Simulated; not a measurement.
**Energy of Bi (space group No. 194) less that of rhombohedral A7 Bi, by level of theory**

No measured value is used here. The Bi of space group No. 194 is a hypothetical hexagonal close-packed (hcp) crystal with two atoms per cell.

Q: Put these levels in order of the energy of Bi (space group No. 194) less that of rhombohedral A7 Bi that they give for Bi, smallest first: PBE, PBE-D3(BJ), PBEsol, r²SCAN.

A: PBE-D3(BJ) (76 meV/atom), PBEsol (91 meV/atom), PBE (139 meV/atom), r²SCAN (254 meV/atom)

Density-functional levels without +SOC have no spin–orbit coupling. Each level is taken at its own relaxed cell. The program's density-functional and Hartree–Fock values are scalar-relativistic unless marked +SOC, with PAW data made under PBE.
